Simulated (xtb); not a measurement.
**C2H4N2O (SMILES [H]/N=C/C(N)=O): GFN2-xTB**

Aim: the vertical singlet–triplet gap of C2H4N2O at GFN2-xTB, from 2 runs. 

The results are computed with xtb 6.7.1.

7 further runs of the same task are left out: 7 set aside as unsound or not needed.

## (1) Starting point

C2H4N2O: 9 atoms, total charge 0, spin state singlet. SMILES: `[H]/N=C/C(N)=O`. The coordinates come from a PBE0-D4/def2-TZVP relaxation. This is one conformer, not always the lowest.

Bond lengths: N1–C2 1.261 Å, C2–C3 1.507 Å, C3–N4 1.343 Å, C3–O5 1.214 Å, N1–H6 1.019 Å, C2–H7 1.094 Å, N4–H8 1.004 Å, N4–H9 1.007 Å. Angles: N1–C2–C3 120.7°, C2–C3–N4 114.2°, C2–C3–O5 120.1°, N4–C3–O5 125.7°, N1–C2–H7 126.0°, C3–C2–H7 113.3°, C2–N1–H6 112.0°, C3–N4–H8 119.7°, C3–N4–H9 118.9°, H8–N4–H9 121.4°.

## (2) Energy and forces at GFN2-xTB

The input, geom.xyz:

```xyz
9

N     -0.29230     1.54270     0.13450
C      0.49390     0.72540    -0.41760
C      0.33560    -0.75770    -0.20530
N     -0.68690    -1.09190     0.59920
O      1.09850    -1.53480    -0.74240
H     -0.06480     2.50790    -0.09890
H      1.33040     0.98160    -1.07450
H     -0.86870    -2.05890     0.79740
H     -1.25710    -0.36060     0.99050
```

On the command line:

```console
$ xtb geom.xyz --gfn2 --grad > out.txt
```

What it wrote:

```text
* xtb version 6.7.1
[...]
          :  # basis functions                  24          :
[...]
          :  # electrons                        28          :
[...]
          :  Hamiltonian                  GFN2-xTB          :
[...]
          :  net charge                          0          :
          :  unpaired electrons                  0          :
[...]
   *** convergence criteria satisfied after 11 iterations ***
[...]
         ::                     SUMMARY                     ::
         :::::::::::::::::::::::::::::::::::::::::::::::::::::
         :: total energy             -16.189159146476 Eh    ::
         :: gradient norm              0.016464376069 Eh/a0 ::
         :: HOMO-LUMO gap              2.751445425163 eV    ::
         ::.................................................::
         :: SCC energy               -16.382841603068 Eh    ::
         :: -> isotropic ES            0.046514965289 Eh    ::
         :: -> anisotropic ES         -0.000588417127 Eh    ::
         :: -> anisotropic XC          0.011935217105 Eh    ::
         :: -> dispersion             -0.004247898463 Eh    ::
         :: repulsion energy           0.193682456593 Eh    ::
         :: add. restraining           0.000000000000 Eh    ::
         :: total charge              -0.000000000000 e     ::
         :::::::::::::::::::::::::::::::::::::::::::::::::::::
[...]
        14        2.0000           -0.3972405             -10.8095 (HOMO)
        15                         -0.2961267              -8.0580 (LUMO)
[...]
     #   Z          covCN         q      C6AA      α(0)
     1   7          1.776    -0.289    28.306     7.879
     2   6          2.819     0.068    26.471     8.430
     3   6          2.747     0.279    22.284     7.730
     4   7          2.639    -0.251    26.527     7.649
     5   8          0.858    -0.416    22.004     6.289
     6   1          0.860     0.158     1.347     1.818
     7   1          0.924     0.040     2.450     2.448
     8   1          0.861     0.200     1.108     1.649
     9   1          0.860     0.211     1.049     1.605
[...]
molecular dipole:
                 x           y           z       tot (Debye)
 q only:       -0.888       0.479       0.651
   full:       -0.757       0.691       0.537       2.941
molecular quadrupole (traceless):
[...]
          | TOTAL ENERGY              -16.189159146476 Eh   |
          | GRADIENT NORM               0.016464376069 Eh/α |
          | HOMO-LUMO GAP               2.751445425163 eV   |
           -------------------------------------------------
[...]
```

Standard error:

```text
normal termination of xtb
```

Run time: 0.03 s. Hardware: 1 thread of Arm Neoverse N1, shared host.

## (3) The triplet

The input, geom.xyz:

```xyz
9

N     -0.292300     1.542700     0.134500
C      0.493900     0.725400    -0.417600
C      0.335600    -0.757700    -0.205300
N     -0.686900    -1.091900     0.599200
O      1.098500    -1.534800    -0.742400
H     -0.064800     2.507900    -0.098900
H      1.330400     0.981600    -1.074500
H     -0.868700    -2.058900     0.797400
H     -1.257100    -0.360600     0.990500
```

On the command line:

```console
$ xtb geom.xyz --chrg 0 -u 2 --gfn 2 --grad > xtb.out
```

What it wrote:

```text
* xtb version 6.7.1
[...]
          :  # basis functions                  24          :
[...]
          :  # electrons                        28          :
[...]
          :  Hamiltonian                  GFN2-xTB          :
[...]
          :  net charge                          0          :
          :  unpaired electrons                  2          :
[...]
   *** convergence criteria satisfied after 13 iterations ***
[...]
         ::                     SUMMARY                     ::
         :::::::::::::::::::::::::::::::::::::::::::::::::::::
         :: total energy             -16.077358824537 Eh    ::
         :: gradient norm              0.118941411413 Eh/a0 ::
         :: HOMO-LUMO gap              3.199284449371 eV    ::
         ::.................................................::
         :: SCC energy               -16.271041281130 Eh    ::
         :: -> isotropic ES            0.040491260488 Eh    ::
         :: -> anisotropic ES          0.002845039966 Eh    ::
         :: -> anisotropic XC          0.004963938995 Eh    ::
         :: -> dispersion             -0.004214992667 Eh    ::
         :: repulsion energy           0.193682456593 Eh    ::
         :: add. restraining           0.000000000000 Eh    ::
         :: total charge              -0.000000000000 e     ::
         :::::::::::::::::::::::::::::::::::::::::::::::::::::
[...]
        15        1.0000           -0.2771655              -7.5421 (HOMO)
        16                         -0.1595940              -4.3428 (LUMO)
[...]
     #   Z          covCN         q      C6AA      α(0)
     1   7          1.776    -0.283    28.168     7.859
     2   6          2.819    -0.000    28.023     8.674
     3   6          2.747     0.260    22.619     7.787
     4   7          2.639    -0.256    26.657     7.668
     5   8          0.858    -0.374    21.176     6.170
     6   1          0.860     0.178     1.226     1.734
     7   1          0.924     0.080     1.978     2.200
     8   1          0.861     0.196     1.129     1.664
     9   1          0.860     0.201     1.102     1.645
[...]
molecular dipole:
                 x           y           z       tot (Debye)
 q only:       -0.742       0.509       0.537
   full:       -0.694       0.650       0.492       2.722
molecular quadrupole (traceless):
[...]
          | TOTAL ENERGY              -16.077358824537 Eh   |
          | GRADIENT NORM               0.118941411413 Eh/α |
          | HOMO-LUMO GAP               3.199284449371 eV   |
           -------------------------------------------------
[...]
```

Standard error:

```text
normal termination of xtb
```

Wall time 0.034 s (1 thread of Arm Neoverse N1, shared host).

## (4) Summary of results

At GFN2-xTB:

| quantity | value |
| --- | --- |
| singlet: total energy | -16.18916 Eh |
| singlet: dipole moment | 2.94 D |
| singlet: HOMO energy | -10.81 eV |
| singlet: LUMO energy | -8.06 eV |
| singlet: HOMO–LUMO gap | 2.75 eV |
| singlet: dispersion energy | -11.15 kJ/mol |
| singlet: largest force on an atom | 0.539 eV/Å |
| singlet: mean polarisability (D4 model) | 45.5 bohr³ |
| triplet: total energy | -16.07736 Eh |
| triplet: dipole moment | 2.72 D |
| triplet: HOMO energy (partly filled) | -7.54 eV |
| triplet: LUMO energy | -4.34 eV |
| triplet: dispersion energy | -11.07 kJ/mol |
| triplet: largest force on an atom | 3.895 eV/Å |
| triplet: mean polarisability (D4 model) | 45.4 bohr³ |
| vertical energy of the triplet above the singlet | 3.042 eV |

In words: The method runs without spin polarisation, so open shells lack the exchange term that lowers high spin: such gaps come out too high and can have the wrong sign. The largest force (singlet) is 0.54 eV/Å: the shape isn't a stationary point for this species at this level. At this shape the triplet lies 3.04 eV (70 kcal/mol) above the singlet. Mulliken charges (singlet) run from -0.42 on O5 to +0.28 on C3. Mulliken charges (triplet) run from -0.37 on O5 to +0.26 on C3.
